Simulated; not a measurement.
System: methanedithione, CS2, net charge 0, singlet state. SMILES: S=C=S
Geometry: optimised at B3LYP-D3(BJ)/def2-TZVP.

Quantity: vertical electron affinity (to the doublet state of charge -1; a negative value means that the extra electron is unbound and the number depends on the basis; each state is the SCF solution reached for its spin), in eV. Cores are frozen in the correlated levels unless marked. UHF or UKS for open shells. Spin-orbit coupling is left out. No relativistic terms. Anions need diffuse functions: aug- sets have them; def2-D sets add few. 

| level | program | vertical electron affinity (eV) |
|---|---|---|
| SVWN5/def2-TZVPD | unnamed code | … |
| PBE/def2-TZVPD | unnamed code | … |
| r2SCAN/def2-TZVPD | unnamed code | 0.05 |
| B3LYP/def2-TZVPD | unnamed code | 0.13 |
| PBE0/def2-TZVPD | unnamed code | 0.14 |
| BHLYP/def2-TZVPD | unnamed code | … |
| CAM-B3LYP/def2-TZVPD | unnamed code | 0.23 |
| wB97M-V/def2-TZVPD | unnamed code | 0.05 |
| wB97X-V/def2-TZVPD | unnamed code | 0.15 |
| wB97X/def2-TZVPD | unnamed code | 0.19 |
| CCSD/aug-cc-pV(D+d)Z | unnamed code | … |
| CCSD/aug-cc-pV(T+d)Z | unnamed code | 0.01 |

Problem. Fill in the missing entries.

Solution. 
- SVWN5/def2-TZVPD, vertical electron affinity (eV): 0.08
- PBE/def2-TZVPD, vertical electron affinity (eV): 0.00
- BHLYP/def2-TZVPD, vertical electron affinity (eV): 0.17
- CCSD/aug-cc-pV(D+d)Z, vertical electron affinity (eV): -0.17
